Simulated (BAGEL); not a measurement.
**C2H5O (SMILES CC[O]): UHF/6-31G(d) (density fitting with qzvpp-jkfit, spherical functions)**

Aim: the vertical ionisation energy of C2H5O at UHF/6-31G* (density fitting with qzvpp-jkfit, spherical functions), from 2 runs. 

The results are computed with BAGEL 1.2.2.

## Step 1: The molecule

The species is C2H5O (8 atoms), meant as a doublet with charge 0. As SMILES, `CC[O]`. The coordinates come from a PBE0-D4/def2-TZVP relaxation.

Bond lengths: C1–C2 1.515 Å, C2–O3 1.356 Å, C1–H4 1.093 Å, C1–H5 1.092 Å, C1–H6 1.092 Å, C2–H7 1.108 Å, C2–H8 1.108 Å. Some angles: C1–C2–O3 115.9°, C1–C2–H7 111.7°, C1–C2–H8 111.7°, O3–C2–H7 107.2°, O3–C2–H8 107.0°, C2–C1–H4 110.8°, C2–C1–H5 110.5°, C2–C1–H6 110.5°, H7–C2–H8 102.4°, H4–C1–H5 108.4°.

## Step 2: A single-point energy at UHF/6-31G(d) (density fitting with qzvpp-jkfit, spherical functions)

The input, job.json:

```json
{ "bagel" : [

{
  "title" : "molecule",
  "basis" : "6-31gs.json",
  "df_basis" : "qzvpp-jkfit",
  "angstrom" : true,
  "geometry" : [
    { "atom" : "C", "xyz" : [      -0.448800,       0.594100,      -0.264500 ] },
    { "atom" : "C", "xyz" : [       0.392800,      -0.560600,       0.239800 ] },
    { "atom" : "O", "xyz" : [       1.676500,      -0.263400,       0.560000 ] },
    { "atom" : "H", "xyz" : [      -1.464700,       0.263300,      -0.495200 ] },
    { "atom" : "H", "xyz" : [      -0.010900,       1.018500,      -1.170000 ] },
    { "atom" : "H", "xyz" : [      -0.505800,       1.382200,       0.488700 ] },
    { "atom" : "H", "xyz" : [       0.422200,      -1.394700,      -0.489000 ] },
    { "atom" : "H", "xyz" : [      -0.061300,      -1.039300,       1.130100 ] }
  ]
},

{ "title" : "uhf", "nopen" : 1 },

{ "title" : "print", "file" : "orbitals.molden", "orbitals" : true }

]}
```

The basis set 6-31G* is read from a file made from the Basis Set Exchange's data (not shown).

The run is started by

```sh
BAGEL_NUM_THREADS=1 BAGEL job.json > job.out
```

What it wrote:

```text
* using 1 threads per process

  ===============================================================
  ===============================================================

  *** Geometry ***

  { "atom" : "C", "xyz" : [     -0.848109,      1.122686,     -0.499833 ] },
  { "atom" : "C", "xyz" : [      0.742284,     -1.059380,      0.453156 ] },
  { "atom" : "O", "xyz" : [      3.168126,     -0.497754,      1.058247 ] },
  { "atom" : "H", "xyz" : [     -2.767882,      0.497565,     -0.935792 ] },
  { "atom" : "H", "xyz" : [     -0.020598,      1.924686,     -2.210980 ] },
  { "atom" : "H", "xyz" : [     -0.955823,      2.611979,      0.923509 ] },
  { "atom" : "H", "xyz" : [      0.797842,     -2.635601,     -0.924076 ] },
  { "atom" : "H", "xyz" : [     -0.115840,     -1.963992,      2.135579 ] },

  Number of auxiliary basis functions:      317

  Since a DF basis is specified, we compute 2- and 3-index integrals:
    o Being stored without compression. Storage requirement is 0.007 GB

  Number of basis functions:       52
  Number of electrons      :       25

    * METHOD: MOLECULE                             0.07

  *** Open-shell HF ***

  === Nuclear Repulsion ===
    74.5121426240

      * DIIS with orbital gradients will be used.

  === UHF iteration (6-31gs.json) ===
      0       -153.14014828          0.05776627           0.02
      1       -153.30116869          0.04642326           0.02
      2       -153.39097071          0.02953792           0.03
      3       -153.44825833          0.00567100           0.03
      4       -153.45711029          0.00208400           0.03
      5       -153.45810561          0.00065824           0.03
      6       -153.45821194          0.00012596           0.03
      7       -153.45822407          0.00001965           0.03
      8       -153.45822705          0.00000947           0.03
      9       -153.45822814          0.00000502           0.03
     10       -153.45822853          0.00000333           0.02
     11       -153.45822867          0.00000194           0.03
     12       -153.45822868          0.00000180           0.03
     13       -153.45822868          0.00000176           0.03
     14       -153.45822868          0.00000173           0.03
     15       -153.45822869          0.00000160           0.03
     16       -153.45822871          0.00000139           0.03
     17       -153.45822873          0.00000113           0.03
     18       -153.45822876          0.00000065           0.02
     19       -153.45822877          0.00000033           0.03
     20       -153.45822877          0.00000021           0.03
     21       -153.45822877          0.00000012           0.03
     22       -153.45822877          0.00000006           0.03
     23       -153.45822877          0.00000003           0.03
     24       -153.45822877          0.00000003           0.03
     25       -153.45822877          0.00000002           0.03
     26       -153.45822877          0.00000002           0.03
     27       -153.45822877          0.00000002           0.03
     28       -153.45822877          0.00000002           0.03
     29       -153.45822877          0.00000002           0.03
     30       -153.45822877          0.00000001           0.03
     31       -153.45822877          0.00000001           0.03
    * SCF iteration converged.

    * S^2 (UHF) is 0.7583

    * Permanent dipole moment:
           (    0.710569,     0.162655,     0.176862) a.u.

    * METHOD: UHF                                  0.87

    * METHOD: PRINT                                0.01

  ===============================================================
```

Wall time 1.1 s (1 thread of Arm Neoverse V2, shared host).

## Step 3: The singlet cation, same level

The input, input.json:

```json
{ "bagel" : [

{
  "title" : "molecule",
  "basis" : "6-31gs.json",
  "df_basis" : "qzvpp-jkfit",
  "angstrom" : true,
  "geometry" : [
    { "atom" : "C", "xyz" : [   -0.448800,    0.594100,   -0.264500 ] },
    { "atom" : "C", "xyz" : [    0.392800,   -0.560600,    0.239800 ] },
    { "atom" : "O", "xyz" : [    1.676500,   -0.263400,    0.560000 ] },
    { "atom" : "H", "xyz" : [   -1.464700,    0.263300,   -0.495200 ] },
    { "atom" : "H", "xyz" : [   -0.010900,    1.018500,   -1.170000 ] },
    { "atom" : "H", "xyz" : [   -0.505800,    1.382200,    0.488700 ] },
    { "atom" : "H", "xyz" : [    0.422200,   -1.394700,   -0.489000 ] },
    { "atom" : "H", "xyz" : [   -0.061300,   -1.039300,    1.130100 ] }
  ]
},
{ "title" : "hf", "charge" : 1 },
{ "title" : "print", "file" : "orbitals.molden", "orbitals" : true }

]}
```

The basis set 6-31G* is read from a file made from the Basis Set Exchange's data (not shown).

The run is started by

```sh
BAGEL_NUM_THREADS=1 BAGEL input.json > input.out
```

What it wrote:

```text
* using 1 threads per process

  ===============================================================
  ===============================================================

  *** Geometry ***

  { "atom" : "C", "xyz" : [     -0.848109,      1.122686,     -0.499833 ] },
  { "atom" : "C", "xyz" : [      0.742284,     -1.059380,      0.453156 ] },
  { "atom" : "O", "xyz" : [      3.168126,     -0.497754,      1.058247 ] },
  { "atom" : "H", "xyz" : [     -2.767882,      0.497565,     -0.935792 ] },
  { "atom" : "H", "xyz" : [     -0.020598,      1.924686,     -2.210980 ] },
  { "atom" : "H", "xyz" : [     -0.955823,      2.611979,      0.923509 ] },
  { "atom" : "H", "xyz" : [      0.797842,     -2.635601,     -0.924076 ] },
  { "atom" : "H", "xyz" : [     -0.115840,     -1.963992,      2.135579 ] },

  Number of auxiliary basis functions:      317

  Since a DF basis is specified, we compute 2- and 3-index integrals:
    o Being stored without compression. Storage requirement is 0.007 GB

  Number of basis functions:       52
  Number of electrons      :       25

    * METHOD: MOLECULE                             0.07

  *** RHF ***

  === Nuclear Repulsion ===
    74.5121426240

      * DIIS with orbital gradients will be used.

  === RHF iteration (6-31gs.json) ===
      0       -152.73380746          0.03230469           0.01
      1       -152.80676214          0.03225801           0.01
      2       -152.98456488          0.00494037           0.01
      3       -153.00038259          0.00273422           0.01
      4       -153.00522695          0.00123680           0.01
      5       -153.00653395          0.00022168           0.01
      6       -153.00655707          0.00004964           0.01
      7       -153.00655814          0.00001913           0.01
      8       -153.00655825          0.00001030           0.01
      9       -153.00655829          0.00000277           0.01
     10       -153.00655830          0.00000213           0.01
     11       -153.00655831          0.00000208           0.01
     12       -153.00655831          0.00000203           0.01
     13       -153.00655834          0.00000190           0.01
     14       -153.00655847          0.00000121           0.01
     15       -153.00655852          0.00000074           0.01
     16       -153.00655853          0.00000048           0.01
     17       -153.00655853          0.00000026           0.01
     18       -153.00655853          0.00000016           0.01
     19       -153.00655853          0.00000009           0.01
     20       -153.00655853          0.00000004           0.01
     21       -153.00655853          0.00000003           0.01
     22       -153.00655853          0.00000002           0.01
     23       -153.00655853          0.00000002           0.01
     24       -153.00655853          0.00000002           0.01
     25       -153.00655853          0.00000002           0.01
     26       -153.00655853          0.00000002           0.01
     27       -153.00655853          0.00000001           0.01
     28       -153.00655853          0.00000001           0.01
    * SCF iteration converged.

    * Permanent dipole moment:
           (    0.113859,     0.804009,    -0.144355) a.u.

    * METHOD: HF                                   0.41

    * METHOD: PRINT                                0.01

  ===============================================================
```

Wall time 0.64 s (1 thread of Arm Neoverse V2, shared host).

## Step 4: Outcome

At UHF/6-31G* (density fitting with qzvpp-jkfit, spherical functions):

| quantity | value |
| --- | --- |
| doublet C2H5O: total energy | -153.45823 Eh |
| doublet C2H5O: dipole moment | 1.91 D |
| doublet C2H5O: ⟨S²⟩ | 0.758 |
| singlet cation: total energy | -153.00656 Eh |
| singlet cation: HOMO energy | -20.45 eV |
| singlet cation: LUMO energy | -9.67 eV |
| singlet cation: HOMO–LUMO gap | 10.78 eV |
| vertical ionisation energy (to the singlet cation) | 12.291 eV |

**Reading.** Removing an electron at fixed nuclei costs 12.29 eV (283 kcal/mol). Only the singlet of the ionised species was computed; a triplet could lie lower.
